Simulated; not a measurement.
## Relative stability

Two relaxed structures of CH$_{3}$NS$_{2}$, closed shell (PBE0-D4/def2-TZVP; forces vanish, vibrations not checked).

A:

```tsv
atom	x (Å)	y (Å)	z (Å)
N1	0.9803	-1.2726	0.3501
C2	0.2669	-0.1491	0.1871
S3	0.2707	1.0968	1.2530
S4	-0.6718	-0.1743	-1.3065
H5	0.9645	-2.0265	-0.3149
H6	1.5504	-1.3550	1.1741
H7	-1.2022	1.0387	-1.1065
```

B:

```
7
angstrom
N 1.1237 -1.2192 0.3015
C 0.2970 -0.2818 0.1495
S 0.3726 1.0643 1.2866
S -0.9403 -0.2585 -1.1277
H 1.0745 -1.9079 -0.4457
H -0.8656 1.5295 1.0665
H -1.0619 1.0736 -1.2307
```

Basis: def2-TZVPP; cores frozen in the correlated methods. B3LYP uses VWN-RPA correlation.

(1) Which structure is lower at CCSD(T), and by how much? (An estimate is asked for; the value comes from the calculation.)

No T1 diagnostic of these runs exceeds 0.017.

Results:

(1) The calculation gives: A, by 53.3 kJ/mol (electronic energy, against the other). By their contacts, A is CH₃NS₂ ([NH2][C]([S])[SH]) and B is CH₃NS₂ ([NH][C]([SH])[SH]).

All methods give the same order:

```
   method  E(B) − E(A) (kJ/mol)
   PBE-D4                  62.5
r2SCAN-D4                  66.0
  PBE0-D4                  65.9
 B3LYP-D4                  61.8
  wB97M-V                  60.4
       HF                  60.9
      MP2                  61.9
     CCSD                  53.0
  CCSD(T)                  53.3
```

Labels in which every atom is bracketed show which atoms are joined, not bond orders.

For scale, one of the runs: CCSD(T)/def2-TZVPP, 188 basis functions, launched by `dft run in.yaml --threads 2 --pin off --events-out ev --progress --plain --max-ram 4352MiB`. The run took 31 s on 2 CPU threads of an Intel Xeon Platinum 8488C (shared host), with 1.9 GiB of host memory at its peak.
